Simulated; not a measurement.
**One elementary step**

Start structure (Si2H7O, doublet), relaxed at PBE0-D4/def2-TZVP:

```xyz
10
angstrom
H 2.1378 -0.0883 0.5858
Si 1.5663 -0.0220 -0.7861
O 0.1776 -0.9095 -0.9135
Si -1.6362 0.5681 1.1471
H 1.1886 1.3708 -1.1146
H 2.5975 -0.5097 -1.7425
H 0.2286 -1.8478 -0.7262
H -2.2152 1.4186 2.2244
H -2.2525 0.8893 -0.1640
H -1.7927 -0.8693 1.4897
```

The step: SiH₄O ([OH][SiH3]) + SiH₃ → SiH₃O ([OH][SiH2]) + SiH₄; bonds formed: H1–Si4; bonds broken: H1–Si2. Computed with an electronic-structure code (basis: def2-TZVPP and def2-QZVPP); correlated methods freeze the cores; orbitals are unrestricted. Extrapolation: Hartree–Fock as exp(−7.88 √X), correlation as X^−2.97. Energies below are by CCSD(T) at an estimated basis limit (MP2 extrapolated from triple and quadruple zeta, plus CCSD(T) − MP2 in triple zeta).

(1) What are the electronic barrier and the energy of the step, from the start structure to the end structure? (Judge from chemistry; the value comes from the calculation.)

No T1 diagnostic of these runs exceeds 0.015. ⟨S²⟩ of the unrestricted Hartree–Fock references: 0.75 to 0.78 (a pure state has 0.75).

Answers

(1) By the calculation: Barrier 13.43 kcal/mol; step energy 0.85 kcal/mol (uphill); reverse barrier, their difference, 12.58 kcal/mol. Barrier and step energy count from the start structure, the reverse barrier from the end structure.

The saddle point: One imaginary mode of 1027i cm⁻¹.
```json
{"pair": "H1–Si4", "start (Å)": "3.87", "saddle (Å)": "1.76", "end (Å)": "1.49"}
{"pair": "H1–Si2", "start (Å)": "1.49", "saddle (Å)": "1.79", "end (Å)": "3.27"}
```

Zero-point energy (harmonic, PBE0-D4): ZPE is 38.27 kcal/mol at the start and 35.40 kcal/mol at the saddle, so the barrier goes from 13.43 to 10.57 kcal/mol.

Radical steps of this kind take place in plasma deposition and etching.

Labels in which every atom is bracketed show which atoms are joined, not bond orders.

For scale, one of the runs: CCSD(T)/def2-TZVPP, 213 basis functions, launched by `dft run in.yaml --threads 4 --pin off --events-out ev --progress --plain --max-ram 9574MiB`. Hardware: 4 CPU threads of an Arm Neoverse V1, shared host. Wall time 2.8 min; peak host memory 7.3 GiB.
